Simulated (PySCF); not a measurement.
# Partners of hydrogen cyanide

Gas-phase complexes of hydrogen cyanide, each in one structure from a short search with a few starts, optimised by PBE0-D3(BJ)/def2-SVPD or PBE0-D3(BJ)/def2-TZVPD; other ways of binding may lie lower. Energies in kcal/mol, wB97M-D3(BJ)/def2-TZVPD, counterpoise-corrected (PySCF): interaction is complex less parts frozen as they stand in it, binding adds what it costs to deform them. Contacts are written partner···hydrogen cyanide; electrostatic, Pauli and orbital are terms of the uncorrected same energy, whose rest is dispersion or correlation.

2 other partners are left out, for which the search missed the form known or expected to bind best.

Frequency runs check only 4 of the 6 structures; an imaginary mode is left, so that the point isn't a minimum, in the complex with phosphorus trifluoride (19i cm⁻¹). 1 further partner within 0.25 kcal/mol of a listed one is not ranked.

Task: Order these partners of hydrogen cyanide by binding energy, strongest first: phosphorus trifluoride, hydrogen bromide, acetonitrile, acetylene, ammonia, fluorosilane.

Result: ammonia (-6.7), acetonitrile (-6.0), hydrogen bromide (-3.6), fluorosilane (-3.0), acetylene (-2.7), phosphorus trifluoride (-1.5).
```json
{"partner": "ammonia", "contact": "N···H", "distance (Å)": "2.05", "binding": "-6.7", "interaction": "-6.9", "electrostatic": "-11.7", "Pauli": "10.1", "orbital": "-4.8"}
{"partner": "acetonitrile", "contact": "N···H", "distance (Å)": "2.09", "binding": "-6.0", "interaction": "-6.1", "electrostatic": "-8.5", "Pauli": "6.2", "orbital": "-3.2"}
{"partner": "hydrogen bromide", "contact": "H···N", "distance (Å)": "2.05", "binding": "-3.6", "interaction": "-3.7", "electrostatic": "-7.0", "Pauli": "7.7", "orbital": "-3.8"}
{"partner": "fluorosilane", "contact": "F···H", "distance (Å)": "2.10", "binding": "-3.0", "interaction": "-3.1", "electrostatic": "-3.8", "Pauli": "2.4", "orbital": "-1.2"}
{"partner": "acetylene", "contact": "C···H", "distance (Å)": "2.56", "binding": "-2.7", "interaction": "-2.7", "electrostatic": "-3.3", "Pauli": "2.9", "orbital": "-1.5"}
{"partner": "phosphorus trifluoride", "contact": "F···H", "distance (Å)": "2.22", "binding": "-1.5", "interaction": "-1.7", "electrostatic": "-1.9", "Pauli": "1.6", "orbital": "-0.9"}
```

Run times: 11 timed runs behind this (inputs of 5 to 9 atoms) took 15 s to 10 min of wall time each (median 49 s), on one thread of various AMD EPYC, Arm Neoverse and Intel Xeon processors. The hosts were shared, so the times are rough.
